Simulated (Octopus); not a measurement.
# BLYP (scalar, in the pseudopotentials, pseudodojo_pbe potentials, pseudopotentials pseudodojo_pbe, grid spacing 0.21 angstrom) run of P2 (diphosphorus)

What is the vertical ionisation energy of P2 (diphosphorus) at BLYP (scalar, in the pseudopotentials, pseudodojo_pbe potentials, pseudopotentials pseudodojo_pbe, grid spacing 0.21 angstrom)? 

The results are computed with Octopus 16.4.

14 further runs of the same task are left out: 6 that didn't finish, 8 set aside as unsound or not needed.

**1. The structure to begin with**

The species is P2 (2 atoms), meant as a singlet with charge 0. As SMILES, `P#P`. Geometry: the measured bond length.

Bond lengths: P1–P2 1.893 Å.

**2. Energy and forces at BLYP (scalar, in the pseudopotentials, pseudodojo_pbe potentials, pseudopotentials pseudodojo_pbe, grid spacing 0.21 angstrom)**

geometry.xyz reads:

```xyz
2

P      0.000000     0.000000    -0.946700
P      0.000000     0.000000     0.946700
```

Started as:

```console
$ OMP_NUM_THREADS=1 octopus > gs.log
```

The log of the run:

```text
Version                : 16.4
************************** Calculation Mode **************************
Input: [CalculationMode = gs]
Input: [SpinComponents = unpolarized]
******************************* Space ********************************
Octopus will run in 3 dimension(s).
Octopus will treat the system as periodic in 0 dimension(s).
Input: [AllElectronType = no]
Input: [PseudopotentialSet = pseudodojo_pbe]
Reading Coordinates from geometry.xyz
****************************** Species *******************************
  Species 'P'
    type             : pseudopotential
    file format      : UPF2
    valence charge   : 5.0
    atomic number    :  15
    form on file     : kleinman-bylander
    lmax             : 2
    llocal           : -1
    projectors per l : 2
    total projectors : 6
    application form : kleinman-bylander
    orbitals         :  4
    bound orbitals   :  4
***************************** Symmetries *****************************
Symmetry elements : (i) (Cinf) (C2) 2*(sigma)
Symmetry group    : Dinfh
Input: [CurvMethod = curv_affine]
Input: [DerivativesStencil = stencil_star]
Input: [SmearingFunction = semiconducting]
Input: [SymmetrizeDensity = no]
******************************* States *******************************
Total electronic charge  =       10.000
Number of states         =        5
States block-size        =        4
************************** Parallelization ***************************
Info: Octopus will run in *serial*
******************************** Grid ********************************
Simulation Box:
  Type = minimum
  Radius  [A] =   5.000
Main mesh:
  Spacing [A] = ( 0.210, 0.210, 0.210)    volume/point [A^3] =      0.00926
  # inner mesh =      72413
  # total mesh =     105557
  Grid Cutoff [eV] =   852.676023    Grid Cutoff [Ry] =    62.670537
Input: [StatesPack = yes]
** Warning:
**   The XCFunctional that you selected does not match the one used
**   to generate the pseudopotentials.
Input: [StatesOrthogonalization = cholesky_serial]
**************************** Theory Level ****************************
Input: [TheoryLevel = kohn_sham]
Exchange-correlation:
  Exchange
    Becke 88 (GGA)
  Correlation
    Lee, Yang & Parr (GGA)
****************************** Hartree *******************************
Input: [DressedOrbitals = no]
The chosen Poisson solver is 'interpolating scaling functions'
Input: [FilterPotentials = filter_TS]
Info: Pseudopotential for P
  Radii for localized parts:
    local part     =  1.2 A
    non-local part =  1.3 A
    orbitals       =  5.1 A
Input: [RelativisticCorrection = non_relativistic]
Input: [DFTULevel = dft_u_none]
Input: [MagneticConstrain = 0]
****************** Approximate memory requirements *******************
Mesh
  global  :       0.8 MiB
  local   :       3.2 MiB
  total   :       4.0 MiB
States
  real    :       4.0 MiB (par_kpoints + par_states + par_domains)
  complex :       8.1 MiB (par_kpoints + par_states + par_domains)
Info: Generating external potential
      done.
Input: [InteractionTiming = timing_exact]
Info: Octopus initialization completed.
Info: Starting calculation mode.
Info: Allocating ground state wave-functions
      Block       1 contains       4 states:       1 -       4
      Block       2 contains       1 states:       5 -       5
Info: Ground-state allocation done.
Info: Could not find 'restart/gs' directory for restart.
Info: No restart information will be read.
** Warning:
**   Unable to read wavefunctions.
**   Starting from scratch!
**************************** Eigensolver *****************************
Input: [Eigensolver = cg]
Input: [Preconditioner = pre_filter]
Input: [PreconditionerFilterFactor = 0.5000]
Input: [SubspaceDiagonalization = standard]
Input: [MixField = potential] (what to mix during SCF cycles)
Input: [MixingScheme = broyden]
Info: Mixing uses    4 steps and restarts after   20 steps.
Input: [LCAOStart = lcao_states]
Input: [LCAOScaleFactor = 1.000]
Input: [LCAOMaximumOrbitalRadius = 10.58 A]
Info: Double-precision storage for     3 extra orbitals will be allocated.
Info: Unnormalized total charge =      9.999334
Info: Renormalized total charge =     10.000000
Info: Setting up Hamiltonian.
Info: Performing initial LCAO calculation with      8 orbitals.
Info: Getting Hamiltonian matrix elements.
Eigenvalues [eV]
 #st  Spin   Eigenvalue      Occupation
   1   --   -18.166184       2.000000
   2   --   -12.075331       2.000000
   3   --    -7.575547       2.000000
   4   --    -7.575547       2.000000
   5   --    -7.457270       2.000000
Info: Ground-state restart information will be written to 'restart/gs'.
Info: SCF using real wavefunctions.
Info: Starting SCF iteration.
*********************** SCF CYCLE ITER #    1 ************************
 etot  = -3.92416018E+02 abs_ev   =  3.82E+00 rel_ev   =  3.48E-02
 ediff =        1.44E+01 abs_dens =  1.15E+00 rel_dens =  1.15E-01
Converged eigenvectors: 0
#  State  Eigenvalue [eV]  Occupation    Error
      1      -18.720050    2.000000   ( 5.3E-02)
      2      -12.112970    2.000000   ( 1.7E-02)
      3       -8.013419    2.000000   ( 6.6E-02)
      4       -7.955685    2.000000   ( 4.1E-02)
      5       -7.955685    2.000000   ( 4.1E-02)
                                                                     ^
*********************** SCF CYCLE ITER #    2 ************************
 etot  = -3.85805695E+02 abs_ev   =  5.72E+00 rel_ev   =  5.51E-02
 ediff =        2.43E-01 abs_dens =  1.15E-01 rel_dens =  1.15E-02
Converged eigenvectors: 0
#  State  Eigenvalue [eV]  Occupation    Error
      1      -17.741458    2.000000   ( 8.7E-03)
      2      -11.760531    2.000000   ( 3.8E-03)
      3       -7.582051    2.000000   ( 9.1E-03)
      4       -7.407615    2.000000   ( 6.2E-03)
      5       -7.407615    2.000000   ( 6.2E-03)
                                                                     ^
[eigenvalue tables of the cycles between left out]
*********************** SCF CYCLE ITER #    3 ************************
 etot  = -3.80078827E+02 abs_ev   =  3.03E+00 rel_ev   =  3.01E-02
 ediff =        2.10E-01 abs_dens =  1.27E-01 rel_dens =  1.27E-02
*********************** SCF CYCLE ITER #    4 ************************
 etot  = -3.73447452E+02 abs_ev   =  3.22E+00 rel_ev   =  3.30E-02
 ediff =        2.44E-01 abs_dens =  1.61E-01 rel_dens =  1.61E-02
*********************** SCF CYCLE ITER #    5 ************************
 etot  = -3.73023372E+02 abs_ev   =  1.07E-01 rel_ev   =  1.09E-03
 ediff =        1.56E-02 abs_dens =  2.51E-02 rel_dens =  2.51E-03
*********************** SCF CYCLE ITER #    6 ************************
 etot  = -3.73529032E+02 abs_ev   =  3.05E-01 rel_ev   =  3.11E-03
 ediff =        1.86E-02 abs_dens =  1.34E-02 rel_dens =  1.34E-03
*********************** SCF CYCLE ITER #    7 ************************
 etot  = -3.73424917E+02 abs_ev   =  6.61E-02 rel_ev   =  6.75E-04
 ediff =        3.83E-03 abs_dens =  1.08E-02 rel_dens =  1.08E-03
*********************** SCF CYCLE ITER #    8 ************************
 etot  = -3.73232652E+02 abs_ev   =  8.67E-02 rel_ev   =  8.87E-04
 ediff =        7.07E-03 abs_dens =  5.62E-03 rel_dens =  5.62E-04
*********************** SCF CYCLE ITER #    9 ************************
 etot  = -3.73248381E+02 abs_ev   =  1.69E-02 rel_ev   =  1.73E-04
 ediff =        5.78E-04 abs_dens =  6.49E-04 rel_dens =  6.49E-05
*********************** SCF CYCLE ITER #   10 ************************
 etot  = -3.73399866E+02 abs_ev   =  8.46E-02 rel_ev   =  8.64E-04
 ediff =        5.57E-03 abs_dens =  2.95E-03 rel_dens =  2.95E-04
*********************** SCF CYCLE ITER #   11 ************************
 etot  = -3.73359460E+02 abs_ev   =  2.71E-02 rel_ev   =  2.76E-04
 ediff =        1.48E-03 abs_dens =  8.09E-04 rel_dens =  8.09E-05
*********************** SCF CYCLE ITER #   12 ************************
 etot  = -3.73347359E+02 abs_ev   =  5.72E-03 rel_ev   =  5.84E-05
 ediff =        4.45E-04 abs_dens =  3.20E-04 rel_dens =  3.20E-05
*********************** SCF CYCLE ITER #   13 ************************
 etot  = -3.73344645E+02 abs_ev   =  1.43E-03 rel_ev   =  1.47E-05
 ediff =        9.97E-05 abs_dens =  6.71E-05 rel_dens =  6.71E-06
*********************** SCF CYCLE ITER #   14 ************************
 etot  = -3.73345892E+02 abs_ev   =  5.11E-04 rel_ev   =  5.22E-06
 ediff =        4.58E-05 abs_dens =  5.15E-05 rel_dens =  5.15E-06
*********************** SCF CYCLE ITER #   15 ************************
 etot  = -3.73346540E+02 abs_ev   =  1.95E-04 rel_ev   =  1.99E-06
 ediff =        2.38E-05 abs_dens =  2.79E-05 rel_dens =  2.79E-06
*********************** SCF CYCLE ITER #   16 ************************
 etot  = -3.73346846E+02 abs_ev   =  1.13E-04 rel_ev   =  1.15E-06
 ediff =        1.12E-05 abs_dens =  9.59E-06 rel_dens =  9.59E-07
Converged eigenvectors: 0
#  State  Eigenvalue [eV]  Occupation    Error
      1      -16.750443    2.000000   ( 1.6E-07)
      2      -11.411834    2.000000   ( 7.2E-07)
      3       -7.038403    2.000000   ( 8.1E-07)
      4       -6.868118    2.000000   ( 1.6E-07)
      5       -6.868118    2.000000   ( 1.6E-07)
                                                                     ^
*********************** SCF CYCLE ITER #   17 ************************
 etot  = -3.73346882E+02 abs_ev   =  1.13E-06 rel_ev   =  1.15E-08
 ediff =        1.31E-06 abs_dens =  2.77E-06 rel_dens =  2.77E-07
Converged eigenvectors: 0
#  State  Eigenvalue [eV]  Occupation    Error
      1      -16.750441    2.000000   ( 1.3E-07)
      2      -11.411837    2.000000   ( 4.8E-07)
      3       -7.038402    2.000000   ( 6.0E-07)
      4       -6.868118    2.000000   ( 9.1E-08)
      5       -6.868118    2.000000   ( 9.1E-08)
                                                                     ^
Info: SCF converged in   17 iterations
** Warning:
**   Some of the states are not fully converged!
Info: Number of matrix-vector products:        600
Octopus emitted 3 warnings.
```

Run time: 4.8 s. Hardware: 1 thread of Arm Neoverse V1, shared host; peak memory 0.076 GiB.

(Part 1 of 2 ends here.)
